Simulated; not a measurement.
in.yaml

```yaml
crystal:
  periodic: [false, false, false]
  atoms:
    - {symbol: Si, position_ang: [0.000000, 0.000000, -0.405148]}
    - {symbol: B, position_ang: [0.000000, 0.000000, -2.443704]}
    - {symbol: H, position_ang: [0.000000, 0.000000, 2.848852]}
basis:
  gaussian: {orbitals: 6-31G, fitting: {mean_field: def2-universal-jkfit}}
correlation: {method: fic_nevpt4_sd, electrons: outside_noble_gas, active_space: {window: {electrons: 6, orbitals: 5}}}
```

```sh
$ dft run in.yaml --threads 1 --pin off --events-out ev --progress --plain --max-ram 2393MiB
```

Log:

```
221 factors; integrals over basis functions are off by at most 1.8e-1 eV
mean field evaluation 1: about -8533.8368 eV, gradient 1.8e1 eV
mean field evaluation 2: about -8528.9772 eV, gradient 3.4e1 eV
mean field evaluation 4: about -8537.0620 eV, gradient 1.8e0 eV
mean field evaluation 8: about -8537.0909 eV, gradient 1.0e-6 eV
mean field evaluation 16: about -8537.0909 eV, gradient 2.3e-6 eV
mean field evaluation 32: about -8534.4766 eV, gradient 3.9e-3 eV
mean field evaluation 64: about -8531.1881 eV, gradient 2.4e1 eV
mean field -8537.09091697 eV, -313.7323045504 hartree, gradient 1.0e-6 eV, S^2 0.000000; 12 other end points of the search recorded, 0 dependent functions left out; unrestricted orbitals would lower it
reference -8537.09091697 eV, -313.7323045504 hartree; 10, 10 occupied and 14, 14 virtual orbitals, 221 factors
state -8541.63673361 eV, -313.8993602310 hartree
state -8541.63673361 eV, -313.8993602310 hartree; corrected -8543.49921302 eV, -313.9678050867 hartree
Total energy: -8543.49921302 eV, -313.9678050867 hartree
```

Ran on 1 thread of Arm Neoverse V2, shared host: 1 s wall, 0.17 GiB peak host memory.
